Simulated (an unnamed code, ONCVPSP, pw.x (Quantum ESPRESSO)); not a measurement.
# What a changed setting does to a pw.x run (fcc Ra)

Potential: optimised norm-conserving Vanderbilt (ONCV), ONCVPSP 4.0.1.1 (patched build), PBE; core [Xe] 4f14 5d10, reference 6s2 6p6 7s2; waves: 6s+7s: rc 2.45 bohr, ncon 4, nbas 8, qcut 4.5 1/bohr, 3 projectors, debl 1.6 Ha; 6p: rc 2.65 bohr, ncon 4, nbas 8, qcut 4.4 1/bohr, 2 projectors, debl 2.5 Ha; d scattering state at 0.4 Ha: rc 2.45 bohr, ncon 4, nbas 7, qcut 4.7 1/bohr, local; local part: the d channel; core correction: Teter function, fcfact 3.75, rcfact 1.4. In the d channel the program set the typed energies aside and used 0.050 Ha.

The reference run (k-mesh 9³, cutoffs 50/200 Ry, Fermi–Dirac 0.01 Ry, mixing_beta 0.4, conv_thr 1e-9, no spin) gives 0.44 GPa at 68.232 Å³/atom, where all-electron LAPW gives 0.38 GPa. This run, with its own iteration cap, changes smearing to mp.

```
&control
  calculation='scf', prefix='x', pseudo_dir='./', outdir='./tmp', tstress=.true., disk_io='none'
/
&system
  ibrav=0, nat=1, ntyp=1, ecutwfc=50, ecutrho=200, nbnd=12,
  occupations='smearing', smearing='mp', degauss=0.01
/
&electrons
  conv_thr=1e-09, mixing_beta=0.4, electron_maxstep=60
/
ATOMIC_SPECIES
Ra 1.0 Ra.UPF
CELL_PARAMETERS angstrom
  0.00000000 3.24329188 3.24329188
  3.24329188 0.00000000 3.24329188
  3.24329188 3.24329188 0.00000000
ATOMIC_POSITIONS crystal
Ra 0.0000 0.0000 0.0000
K_POINTS automatic
9 9 9 0 0 0
```

```bash
pw.x < Ra.scf.in > Ra.scf.out
```

Q: How does the run end?

A: It converges in 7 iterations; the free energy moves by +40.6 meV/atom and the pressure by -0.04 GPa. This scheme is built to cancel the term in the square of the width that Fermi–Dirac smearing leaves in the F of a metal.

```
Message from routine setup:
     using ibrav=0 with symmetry is DISCOURAGED, use correct ibrav instead
     lattice parameter (alat)  =       8.6676  a.u.
     unit-cell volume          =     460.4524 (a.u.)^3
     number of electrons       =        10.00
     number of Kohn-Sham states=           12
     kinetic-energy cutoff     =      50.0000  Ry
     charge density cutoff     =     200.0000  Ry
     scf convergence threshold =      1.0E-09
     Exchange-correlation= PBE
     number of k points=    35  Methfessel-Paxton smearing, width (Ry)=  0.0100
     iteration #  1     ecut=    50.00 Ry     beta= 0.40
     total energy              =     -53.65197119 Ry
     estimated scf accuracy    <       0.00136091 Ry
     iteration #  2     ecut=    50.00 Ry     beta= 0.40
     total energy              =     -53.65200542 Ry
     estimated scf accuracy    <       0.00028391 Ry
     iteration #  3     ecut=    50.00 Ry     beta= 0.40
     total energy              =     -53.65205219 Ry
     estimated scf accuracy    <       0.00001718 Ry
     iteration #  4     ecut=    50.00 Ry     beta= 0.40
     total energy              =     -53.65205352 Ry
     estimated scf accuracy    <       0.00000038 Ry
     iteration #  5     ecut=    50.00 Ry     beta= 0.40
     total energy              =     -53.65205360 Ry
     estimated scf accuracy    <       0.00000002 Ry
     iteration #  6     ecut=    50.00 Ry     beta= 0.40
     total energy              =     -53.65205360 Ry
     estimated scf accuracy    <          5.5E-09 Ry
     iteration #  7     ecut=    50.00 Ry     beta= 0.40
     the Fermi energy is     6.2526 ev
!    total energy              =     -53.65205360 Ry
     estimated scf accuracy    <          4.5E-11 Ry
     smearing contrib. (-TS)   =      -0.00011283 Ry
     The total energy is F=E-TS. E is the sum of the following terms:
     one-electron contribution =     -10.52084275 Ry
     hartree contribution      =       7.40772457 Ry
     xc contribution           =     -13.13539705 Ry
     ewald contribution        =     -37.40342555 Ry
     convergence has been achieved in   7 iterations
          total   stress  (Ry/bohr**3)                   (kbar)     P=        3.99
     Message from routine punch:
     Nothing written, as per user request (disk_io='none')
```

The run took about 23 s on one core of a shared host (Neoverse-N1, 64 threads, 124 GiB, load 51).

Quantum ESPRESSO was version 7.5.
